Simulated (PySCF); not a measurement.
Method: PySCF with PBE-D3(BJ)/def2-TZVP // CAM-B3LYP-D3(BJ)/def2-TZVP. Isolated molecules, 0 K electronic values unless said otherwise. Excitations are Tamm–Dancoff values on a coarser integration grid. The basis has no diffuse functions, so Rydberg states are missing or too high.

Reference species (SMILES): `C#CCC` (neutral, multiplicity 1).

```yaml
HOMO: -6.46 eV
dipole_moment: 0.85 D
S1 oscillator strength: 0.000
S1–T1 gap (TDA): 1.05 eV
```

Changed species: `C=C1CC1`.

What does the change do to the HOMO, dipole moment, S1 oscillator strength and S1–T1 gap (TDA)?

the HOMO rises by 0.16 eV, to -6.30 eV; the dipole moment falls by 0.39 D, to 0.46 D; the S1 oscillator strength hardly moves; the S1–T1 gap (TDA) goes up by 0.80 eV, to 1.85 eV.
